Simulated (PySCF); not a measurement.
Ranking problems on computed properties.

All species are isolated and taken at one optimised geometry, non-relativistic unless stated; the electronic structure was computed with PySCF and density fitting.

The conformers computed, where there is a choice (atom-mapped SMILES and torsion angles):
- `[CH3:1][C@@H:2]([Cl:3])[C@@H:4]([CH3:5])[C:6]#[N:7]`: C1–C2–C4–C5 -56°
- `[CH3:1][CH2:2][CH2:3][Cl:4]`: C1–C2–C3–Cl4 180°
- `[CH2:1]=[CH:2][C:3](=[CH2:4])[C:5](=[CH2:6])[CH3:7]`: C1–C2–C3–C4 -179°, C2–C3–C5–C6 81°
- `[F:1][CH:2]([F:3])[O:4][C@:5]1([SiH3:6])[CH2:7][SiH2:8]1`: F1–C2–O4–C5 145°, C2–O4–C5–Si6 67°
- `[CH3:1][P@@:2](=[O:3])([OH:4])[c:5]1[cH:6][cH:7][o:8][cH:9]1`: C1–P2–C5–C6 112°, H–O4–P2–C1 -136°

Task: Rank by static isotropic polarisability, lowest first (CAM-B3LYP/def2-SVPD at GFN2-xTB geometries).
A. `CCCCl` (C3H7Cl)
B. `FC(Cl)Cl` (CHCl2F)
C. `C[C@@H](Cl)[C@@H](C)C#N` (C5H8ClN)
D. `CC#N` (C2H3N)

Result: D (28.3 au), B (43.3 au), A (52.9 au), C (76.0 au).

Task: By how much do the two ends of that ranking differ?

Result: By 47.7 au, between `C[C@@H](Cl)[C@@H](C)C#N` and `CC#N` (acetonitrile).

Task: Rank by HOMO energy, highest first (CAM-B3LYP/def2-SVPD at GFN2-xTB geometries).
A. `s1cccc1F` (C4H3FS)
B. `CC#N` (C2H3N)
C. `O=c1cccco1` (C5H4O2)
D. `CCCCl` (C3H7Cl)
E. `C=CC(=C)C(=C)C` (C7H10)
F. `Cl[C@H](C)[C@H](C#N)C` (C5H8ClN)

Result: E (-7.92 eV), A (-8.18 eV), C (-8.35 eV), D (-9.77 eV), F (-10.30 eV), B (-11.00 eV).

Task: Rank by smallest rotational constant, highest first (GFN2-xTB).
A. `O=c1cccco1`
B. `[SiH2]1C[C@]1(OC(F)F)[SiH3]`
C. `C=CC(=C)C(=C)C`
D. `C[C@@H](Cl)[C@@H](C)C#N`

Result: A (1.935 GHz), C (1.847 GHz), D (1.204 GHz), B (0.755 GHz).

Task: By how much do the two ends of that ranking differ?

Result: By 1.180 GHz, between `O=c1cccco1` and `FC(F)O[C@]1([SiH3])C[SiH2]1`.

Task: Rank by lowest triplet excitation (Tamm–Dancoff), highest first (TDA CAM-B3LYP/def2-SVPD at GFN2-xTB geometries).
A. `O=c1cccco1` (C5H4O2)
B. `FC(F)O[C@]1([SiH3])C[SiH2]1` (C3H8F2OSi2)
C. `c1cc([P@@](C)(O)=O)co1` (C5H7O3P)
D. `C=CC(=C)C(=C)C` (C7H10)
E. `CC#N` (C2H3N)
F. `CCCCl` (C3H7Cl)
G. `Fc1cccs1` (C4H3FS)
H. `C(Cl)(F)Cl` (CHCl2F)

Result: F (6.77 eV), E (6.55 eV), H (6.33 eV), B (4.81 eV), C (3.96 eV), G (3.70 eV), D (3.23 eV), A (2.90 eV).

Task: Rank by HOMO–LUMO gap, lowest first (CAM-B3LYP/def2-SVPD at GFN2-xTB geometries).
A. `[P@@](C)(c1cocc1)(=O)O` (C5H7O3P)
B. `C=CC(=C)C(=C)C` (C7H10)
C. `s1cccc1F` (C4H3FS)
D. `CC(Cl)C` (C3H7Cl)
E. `CC#N` (C2H3N)
F. `C(CC)Cl` (C3H7Cl)
G. `O=c1cccco1` (C5H4O2)

Result: G (7.53 eV), B (8.18 eV), C (8.68 eV), A (9.05 eV), F (10.93 eV), D (11.08 eV), E (11.97 eV).

Task: Rank by electronic spatial extent ⟨r²⟩ about the centre of nuclear charge, highest first (CAM-B3LYP/def2-SVPD at GFN2-xTB geometries).
A. `CC(C)Cl`
B. `FC(Cl)Cl`
C. `O=c1cccco1`
D. `C=CC(=C)C(=C)C`

Result: D (800 bohr²), C (606 bohr²), B (469 bohr²), A (424 bohr²).

Task: By how much do the two ends of that ranking differ?

Result: By 376 bohr², between `C=CC(=C)C(=C)C` and `CC(C)Cl`.

Run times: 10 timed runs behind this (TDDFT CAM-B3LYP/def2-SVPD; inputs of 5 to 17 atoms) took 2.4 s to 2 min of wall time each (median 19 s), on one thread of Arm Neoverse N1 or Arm Neoverse V2 (where recorded). Some hosts were shared with other jobs, which can slow a run.
